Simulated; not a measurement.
bcc V, treated with HSE06 (plane waves, PAW).

An unreconstructed slab of the (100) face, with its geometry taken from r²SCAN and not relaxed again under HSE06 (forces of up to 0.45 eV/Å remain), has 8 atoms, two equal faces of 8.904 Å² each and an energy of -23284.0894 eV. A bulk cell of 2 atoms with the same orientation and in-plane k mesh has -5821.7049 eV. Energies are extrapolated to zero smearing. No starting magnetic moments were set, so a magnetic surface was not tried.

Run with plane-wave cutoff 500 eV, 8×8×1 k mesh (along the axes of the cell as run), Fermi–Dirac smearing 0.1 eV, scalar-relativistic PAW data made under PBE.

Worked out: γ = (E_slab − N E_bulk per atom)/2A = [-23284.0894 − 8 × (-5821.7049/2)]/(2 × 8.904) = 0.1533 eV/Å². With 16.022 J/m² per eV/Å² this is 2.46 J/m², or 1.37 eV per surface cell and face.

Note: exact exchange on metals is sensitive to the k mesh and can open a false gap; the run warned that the count of filled bands differs between k points; the run warned that its SCF threshold was loose for the stress; the run warned that its exchange threshold was loose for the stress.
